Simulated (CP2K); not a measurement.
# One shape, several levels: doublet [SiF2]+

Aim: a comparison of 4 runs (UHF/STO-3G, UHF/3-21G, AM1, PM6) of doublet [SiF2]+. 

The results are computed with CP2K 2026.2.

5 further runs of the same task are left out: 1 that didn't finish, 4 set aside as unsound or not needed.

### 1 Starting point

The species is [SiF2]+ (3 atoms), meant as a doublet with charge +1. As SMILES of the parent species, `F[Si]F`. The shape is that of a PBE0-D4/def2-TZVP optimisation. That shape belongs to the parent species and isn't relaxed for this state.

Bond lengths: F1–Si2 1.602 Å, Si2–F3 1.602 Å. Angles: F1–Si2–F3 100.6°.

### 2 A single-point energy at UHF/STO-3G (run 1)

Input file molecule.xyz:

```xyz
3

F      0.166300     1.246800     0.229400
Si    -0.594900    -0.046400    -0.330100
F      0.428600    -1.200400     0.100700
```

Input file molecule.inp:

```
&GLOBAL
  PROJECT molecule
  RUN_TYPE ENERGY
  PRINT_LEVEL MEDIUM
&END GLOBAL

&FORCE_EVAL
  METHOD QS
  &DFT
    BASIS_SET_FILE_NAME ./sto_3g.basis
    POTENTIAL_FILE_NAME POTENTIAL
    CHARGE 1
    MULTIPLICITY 2
    SPIN_POLARIZED T
    &QS
      METHOD GAPW
      EPS_DEFAULT 1.0E-10
    &END QS
    &MGRID
      CUTOFF 280
      REL_CUTOFF 50
      NGRIDS 4
    &END MGRID
    &POISSON
      PERIODIC NONE
      POISSON_SOLVER MULTIPOLE
    &END POISSON
    &SCF
      SCF_GUESS ATOMIC
      EPS_SCF 1.0E-06
      MAX_SCF 40
      &OT ON
        MINIMIZER CG
        PRECONDITIONER FULL_SINGLE_INVERSE
        LINESEARCH 3PNT
      &END OT
      &OUTER_SCF
        EPS_SCF 1.0E-06
        MAX_SCF 10
      &END OUTER_SCF
    &END SCF
    &XC
      &XC_FUNCTIONAL NONE
      &END XC_FUNCTIONAL
      &HF
        FRACTION 1
        &SCREENING
          EPS_SCHWARZ 1.0E-10
          SCREEN_ON_INITIAL_P F
        &END SCREENING
        &INTERACTION_POTENTIAL
          POTENTIAL_TYPE COULOMB
        &END INTERACTION_POTENTIAL
        &MEMORY
          MAX_MEMORY 1050
        &END MEMORY
      &END HF
    &END XC
    &PRINT
      &MOMENTS
        PERIODIC F
        REFERENCE COM
        MAX_MOMENT 1
      &END MOMENTS
      &MO_CUBES
        NLUMO 3
        NHOMO -1
        WRITE_CUBE F
      &END MO_CUBES
      &LOWDIN ON
      &END LOWDIN
      &HIRSHFELD OFF
      &END HIRSHFELD
      &MO_MOLDEN ON
        NDIGITS 8
        NLUMO 3
      &END MO_MOLDEN
    &END PRINT
  &END DFT
  &SUBSYS
    &CELL
      ABC [angstrom] 8 9.4 7.6
      PERIODIC NONE
    &END CELL
    &TOPOLOGY
      COORD_FILE_NAME molecule.xyz
      COORD_FILE_FORMAT XYZ
      &CENTER_COORDINATES
      &END CENTER_COORDINATES
    &END TOPOLOGY
    &KIND F
      BASIS_SET STO-3G
      POTENTIAL ALL
      LEBEDEV_GRID 194
      RADIAL_GRID 100
    &END KIND
    &KIND Si
      BASIS_SET STO-3G
      POTENTIAL ALL
      LEBEDEV_GRID 194
      RADIAL_GRID 100
    &END KIND
  &END SUBSYS
&END FORCE_EVAL
```

Started as:

```sh
$ OMP_NUM_THREADS=1 cp2k.psmp molecule.inp > molecule.out
```

The program printed:

```text
CP2K| version string:                                       CP2K version 2026.2
[...]
 GLOBAL| Method name                                                        CP2K
[...]
 GLOBAL| Run type                                                         ENERGY
[...]
 DFT| Spin unrestricted (spin-polarized) Kohn-Sham calculation               UKS
 DFT| Multiplicity                                                             2
[...]
 DFT| Charge                                                                   1
[...]
 QS| Method:                                                                GAPW
[...]
 QS| Density cutoff [a.u.]:                                                140.0
[...]
 QS| Relative density cutoff [a.u.]:                                        25.0
[...]
                             - Atoms:                                          3
[...]
                             - Spherical basis functions:                     19
[...]
 Number of electrons:                                                         16
[...]
     1 OT CG       0.64E-01    0.4     0.99759592      -460.9837020816 -4.61E+02
[...]
     3 OT CG       0.14E-01    0.2     0.00000096      -481.4443729054 -7.16E-12
  *** SCF run converged in     3 steps ***
[...]
  Overlap energy of the core charge distribution:               0.00000006045143
  Self energy of the core charge distribution:               -334.78718661432390
  Core Hamiltonian energy:                                   -165.38561165490930
  Hartree energy:                                              44.19897713885281
  Exchange-correlation energy:                                  0.00000000000000
  Hartree-Fock Exchange energy:                               -40.57038267508172
[...]
                     Mulliken Population Analysis
 #  Atom  Element  Kind  Atomic population (alpha,beta) Net charge  Spin moment
       1     F        1         4.699980     4.451036    -0.151016     0.248944
       2     Si       2         6.600451     6.097154     1.302395     0.503297
       3     F        1         4.699569     4.451810    -0.151379     0.247759
 # Total charge and spin       16.000000    15.000000     1.000000     1.000000
[...]
  Dipole moment [Debye]
    X= -0.3132501E+01 Y= -0.2447452E+00 Z= -0.1737287E+01  Total=      3.5903523
[...]
 HOMO - LUMO gap [eV] :   13.951138
 ENERGY| Total FORCE_EVAL ( QS ) energy [hartree]           -481.444372905444709
[...]
```

Wall time 60 s (1 thread of Arm Neoverse V2, shared host); peak memory 0.36 GiB.

### 3 A single-point energy at UHF/3-21G (run 2)

molecule.xyz is that of step 2.

Input file gas.inp:

```
&GLOBAL
 PROJECT gas
 RUN_TYPE ENERGY
 PRINT_LEVEL MEDIUM
&END GLOBAL

&FORCE_EVAL
 METHOD QUICKSTEP
 &DFT
  BASIS_SET_FILE_NAME ./3_21g.basis
  POTENTIAL_FILE_NAME POTENTIAL
  CHARGE 1
  MULTIPLICITY 2
  UKS T
  &QS
   METHOD GAPW
   EPS_DEFAULT 1.0E-10
  &END QS
  &MGRID
   CUTOFF 280
   REL_CUTOFF 50
   NGRIDS 4
  &END MGRID
  &POISSON
   PERIODIC NONE
   POISSON_SOLVER MULTIPOLE
  &END POISSON
  &SCF
   SCF_GUESS ATOMIC
   EPS_SCF 1.0E-06
   MAX_SCF 50
   &OT
    MINIMIZER DIIS
    PRECONDITIONER FULL_ALL
   &END OT
   &OUTER_SCF
    EPS_SCF 1.0E-06
    MAX_SCF 5
   &END OUTER_SCF
  &END SCF
  &XC
   &XC_FUNCTIONAL NONE
   &END XC_FUNCTIONAL
   &HF
    FRACTION 1
    &SCREENING
     EPS_SCHWARZ 1.0E-10
    &END SCREENING
    &MEMORY
     MAX_MEMORY 1050
    &END MEMORY
   &END HF
  &END XC
  &PRINT
   &MOMENTS
    PERIODIC F
    REFERENCE COM
    MAX_MOMENT 1
   &END MOMENTS
   &MO_CUBES
    NLUMO 1
    NHOMO -1
    WRITE_CUBE F
   &END MO_CUBES
   &LOWDIN ON
   &END LOWDIN
   &HIRSHFELD OFF
   &END HIRSHFELD
   &MO_MOLDEN ON
    NDIGITS 8
    NLUMO 1
   &END MO_MOLDEN
  &END PRINT
 &END DFT
 &SUBSYS
  &CELL
   ABC 8 9.4 7.6
   PERIODIC NONE
  &END CELL
  &TOPOLOGY
   COORD_FILE_NAME molecule.xyz
   COORD_FILE_FORMAT XYZ
   &CENTER_COORDINATES
   &END CENTER_COORDINATES
  &END TOPOLOGY
  &KIND F
   BASIS_SET 3-21G
   POTENTIAL ALL
   LEBEDEV_GRID 194
   RADIAL_GRID 100
  &END KIND
  &KIND Si
   BASIS_SET 3-21G
   POTENTIAL ALL
   LEBEDEV_GRID 194
   RADIAL_GRID 100
  &END KIND
 &END SUBSYS
&END FORCE_EVAL
```

Started as:

```sh
$ OMP_NUM_THREADS=1 cp2k.psmp gas.inp > gas.out
```

The program printed:

```text
CP2K| version string:                                       CP2K version 2026.2
[...]
 GLOBAL| Method name                                                        CP2K
[...]
 GLOBAL| Run type                                                         ENERGY
[...]
 DFT| Spin unrestricted (spin-polarized) Kohn-Sham calculation               UKS
 DFT| Multiplicity                                                             2
[...]
 DFT| Charge                                                                   1
[...]
 QS| Method:                                                                GAPW
[...]
 QS| Density cutoff [a.u.]:                                                140.0
[...]
 QS| Relative density cutoff [a.u.]:                                        25.0
[...]
                             - Atoms:                                          3
[...]
                             - Spherical basis functions:                     31
[...]
 Number of electrons:                                                         16
[...]
     1 OT DIIS     0.15E+00    0.4     0.41768204      -454.6949010131 -4.55E+02
[...]
    12 OT DIIS     0.15E+00    0.2     0.00000099      -484.9220712925 -4.78E-10
  *** SCF run converged in    12 steps ***
[...]
  Overlap energy of the core charge distribution:               0.00000006045143
  Self energy of the core charge distribution:               -334.78718661432390
  Core Hamiltonian energy:                                   -169.29294670001457
  Hartree energy:                                              49.09827312763289
  Exchange-correlation energy:                                  0.00000000000000
  Hartree-Fock Exchange energy:                               -40.27222733003580
[...]
                     Mulliken Population Analysis
 #  Atom  Element  Kind  Atomic population (alpha,beta) Net charge  Spin moment
       1     F        1         4.754875     4.651447    -0.406321     0.103428
       2     Si       2         6.490387     5.696760     1.812853     0.793627
       3     F        1         4.754738     4.651793    -0.406532     0.102945
 # Total charge and spin       16.000000    15.000000     1.000000     1.000000
[...]
  Dipole moment [Debye]
    X= -0.4976172E+01 Y= -0.3904642E+00 Z= -0.2761772E+01  Total=      5.7045717
[...]
 HOMO - LUMO gap [eV] :   14.542274
 ENERGY| Total FORCE_EVAL ( QS ) energy [hartree]           -484.922071292484816
[...]
```

Run time: 11 s. Hardware: 1 thread of Arm Neoverse V2, shared host; peak memory 0.36 GiB.

Run 3 isn't shown in full; the table further down has it.

### 4 The energy at PM6 (run 4)

Input file gas.inp:

```
&GLOBAL
    PROJECT gas
    RUN_TYPE ENERGY
    PRINT_LEVEL MEDIUM
&END

&FORCE_EVAL
    METHOD Quickstep
    &DFT
        CHARGE 1
        MULTIPLICITY 2
        LSD T
        ! Quickstep
        &QS
            METHOD PM6
            EPS_DEFAULT 1.0E-10
            &SE
                &COULOMB
                    CUTOFF [angstrom] 50
                    RC_RANGE [angstrom] 0
                &END
                &EXCHANGE
                    CUTOFF [angstrom] 50
                    RC_RANGE [angstrom] 0
                &END
            &END
        &END
        ! isolated system
        &POISSON
            PERIODIC NONE
            POISSON_SOLVER ANALYTIC
        &END
        &SCF
            SCF_GUESS ATOMIC
            EPS_SCF 1.0E-07
            MAX_SCF 30
            &OT
                MINIMIZER DIIS
                PRECONDITIONER FULL_ALL
            &END
            &OUTER_SCF
                EPS_SCF 1.0E-07
                MAX_SCF 5
            &END
        &END
        ! extra output
        &PRINT
            &MOMENTS
                PERIODIC F
                REFERENCE COM
                MAX_MOMENT 1
            &END
            &MO_CUBES
                NLUMO 1
                NHOMO -1
                WRITE_CUBE F
            &END
            &HIRSHFELD OFF
            &END
        &END
    &END
    &SUBSYS
        &CELL
            ABC 11 12.4 10.6
            PERIODIC NONE
        &END
        &COORD
            F      0.166300     1.246800     0.229400
            Si    -0.594900    -0.046400    -0.330100
            F      0.428600    -1.200400     0.100700
        &END
        &TOPOLOGY
            &CENTER_COORDINATES
            &END
        &END
    &END
&END
```

Started as:

```sh
$ OMP_NUM_THREADS=1 cp2k.psmp gas.inp > gas.out
```

The program printed:

```text
CP2K| version string:                                       CP2K version 2026.2
[...]
 GLOBAL| Method name                                                        CP2K
[...]
 GLOBAL| Run type                                                         ENERGY
[...]
                             - Atoms:                                          3
[...]
                             - Spherical basis functions:                     17
[...]
 Number of electrons:                                                          9
[...]
     1 OT DIIS     0.15E+00    0.0     0.19294467       -34.6210725074 -3.46E+01
[...]
     5 OT DIIS     0.15E+00    0.0     0.00000008       -37.0457386513 -1.06E-11
  *** SCF run converged in     5 steps ***
  Core-core repulsion energy [eV]:                            590.98047510342656
  Core Hamiltonian energy [eV]:                             -1684.31356761257848
  Two-electron integral energy [eV]:                          170.53455563886871
  Electronic energy [eV]:                                   -1599.04628979314430
  Total energy [eV]:                                        -1008.06581468971774
  Atomic reference energy [eV]:                              1011.08196611447158
  Heat of formation [kcal/mol]:                                69.55410970954442
[...]
 SE_DIPOLE| Moment [Debye]          5.25487954       0.40984811       2.91584203
 SE_DIPOLE| Derivative [a.u.]       0.00000000       0.00000000       0.00000000
 *** WARNING in qs_scf_post_se.F:140 :: Printing of MO cube files not ***
 *** implemented for Semi-Empirical method.                           ***
 ENERGY| Total FORCE_EVAL ( QS ) energy [hartree]            -37.045738651282704
[...]
```

Run time: 0.6 s. Hardware: 1 thread of Arm Neoverse V2, shared host.

### 5 The series

```
run       level  iteration cap  ot minimizer  energy (Eh)  HOMO energy (eV)  LUMO energy (eV)  wall time
  1  UHF/STO-3G             40            CG  -481.444373            -18.59             -6.19       60 s
  2   UHF/3-21G             50          DIIS  -484.922071            -21.44             -9.74       11 s
  3         AM1            150             –   -38.533913            -17.00             -8.01     0.22 s
  4         PM6             30          DIIS   -37.045739                 –                 –      0.6 s
```

### 6 Results

| quantity | value |
| --- | --- |
| run 4: total energy | -37.04574 Eh |
| run 4: heat of formation | 69.6 kcal/mol |

What this shows: In run 1 the basis is minimal, so the values are rough. Force-field and semi-empirical energies have zeros of their own, so their totals don't compare. All runs together took 73 s, the longest 60 s.
